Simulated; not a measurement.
The input, for the program:

```yaml
crystal:
  periodic: [false, false, false]
  atoms:
    - {symbol: P, position_ang: [0.000000, -0.054630, 0.000000]}
    - {symbol: H, position_ang: [0.000000, 0.839380, -1.098119]}
    - {symbol: H, position_ang: [0.000000, 0.839380, 1.098119]}
basis:
  gaussian: {orbitals: cc-pVDZ}
total_charge: 1
magnetization: {spin_polarized: false, initial_magnetization: 2}
correlation: {method: fic_mrcisd_q_relaxed, electrons: valence, active_space: {window: {electrons: 2, orbitals: 5}}}
```

```sh
$ dft run in.yaml --threads 1 --pin off --events-out ev --progress --plain --max-ram 2393MiB
```

The program prints:

```
280 factors; integrals over basis functions are off by at most 1.4e-3 eV
mean field evaluation 1: about -9292.6559 eV, gradient 7.5e0 eV
mean field evaluation 2: about -9292.6578 eV, gradient 7.5e0 eV
mean field evaluation 4: about -9293.1502 eV, gradient 6.5e-1 eV
mean field evaluation 8: about -9293.1560 eV, gradient 6.5e-4 eV
mean field -9293.15596877 eV, -341.5171827248 hartree, gradient 2.5e-6 eV, S^2 2.000000; 0 other end points of the search recorded, 0 dependent functions left out
reference -9293.15596877 eV, -341.5171827248 hartree; 9, 7 occupied and 19, 21 virtual orbitals, 280 factors
state -9293.27101099 eV, -341.5214104485 hartree
contracted CI cycle   1: correlation 0.00000000 eV, 0.0000000000 hartree, residual 1.22e1 eV
contracted CI cycle   2: correlation -2.59854339 eV, -0.0954947084 hartree, residual 2.08e0 eV
contracted CI cycle   3: correlation -2.69552989 eV, -0.0990588963 hartree, residual 6.38e-1 eV
contracted CI cycle   4: correlation -2.70466247 eV, -0.0993945123 hartree, residual 1.81e-1 eV
contracted CI cycle   5: correlation -2.70543539 eV, -0.0994229166 hartree, residual 5.32e-2 eV
contracted CI cycle   6: correlation -2.70551553 eV, -0.0994258619 hartree, residual 1.99e-2 eV
contracted CI cycle   7: correlation -2.70552454 eV, -0.0994261929 hartree, residual 5.65e-3 eV
contracted CI cycle   8: correlation -2.70552524 eV, -0.0994262189 hartree, residual 1.62e-3 eV
contracted CI cycle   9: correlation -2.70552530 eV, -0.0994262210 hartree, residual 4.40e-4 eV
state -9293.27101099 eV, -341.5214104485 hartree; corrected -9296.14145806 eV, -341.6268974327 hartree
WARN: 1 active orbitals are nearly empty or full. The corrections depend on them more than the energy does, and are more stable in an active space without them
Total energy: -9296.14145806 eV, -341.6268974327 hartree
```

Ran on 1 thread of Arm Neoverse V1, shared host: 0.84 s wall, 0.14 GiB peak host memory.
